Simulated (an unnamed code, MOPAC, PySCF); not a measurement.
Complex: HCl (SMILES Cl) (first 2 atoms) with H2S (SMILES S); geometry from B3LYP-D3(BJ)/def2-TZVP, rigid monomers moved along the line of their centres of mass till H2···S3 is 3.34 Å.
(charge 0, multiplicity 1):
```xyz
5

Cl    -0.235     0.316    -0.702
H     -0.512     0.486     0.557
S     -1.070     0.679     3.847
H      0.224     0.445     4.121
H     -1.384    -0.625     3.910
```

Monomers are frozen at their geometry in the pair; levels with a basis set take the counterpoise correction. Rows marked so take none.

Frozen-core correlation. CBS(a, b) extrapolates the correlation energy as X⁻³ and adds the Hartree–Fock energy of set b. Rows in 3-21G, 6-31G* carry no dispersion term and start afresh at each structure (6-31G* with six Cartesian d functions). MP2/6-31G* freezes PySCF's default core. The state that PM7 reach isn't checked; PM7 holds dispersion and hydrogen-bond terms.

Run with the unnamed code (Gaussian basis) for Hartree–Fock, density functionals and correlated methods; MOPAC for PM7 (differences of heats of formation); PySCF for 3-21G rows, 6-31G* rows, the dispersion terms. Each number belongs to the level named beside it.

Other levels give for the interaction energy: PBE/def2-TZVPPD -1.84; B3LYP/def2-TZVPPD -1.40; B3LYP-D3(BJ)/def2-TZVPPD -1.96; wB97M-V/def2-TZVPPD -1.78; MP2/CBS(aug-cc-pV(T+d)Z, aug-cc-pV(Q+d)Z) + ΔCCSD(T)/aug-cc-pV(T+d)Z -1.82 kcal/mol.

**Question.** What do these common cheap choices give for the same quantity: PM7, HF/3-21G (no counterpoise), HF/6-31G*, BP86/6-31G* (no counterpoise), B3LYP/6-31G*, M06-2X/6-31G* (no counterpoise), MP2/6-31G*, MP2/6-31G* (no counterpoise)?

**Answer.** PM7 -1.32; HF/3-21G (no counterpoise) -1.81; HF/6-31G* -1.43; BP86/6-31G* (no counterpoise) -1.71; B3LYP/6-31G* -1.69; M06-2X/6-31G* (no counterpoise) -1.94; MP2/6-31G* -1.72; MP2/6-31G* (no counterpoise) -1.91 kcal/mol. They span -1.94 to -1.32 kcal/mol.

The unnamed code is a program for electronic structure.
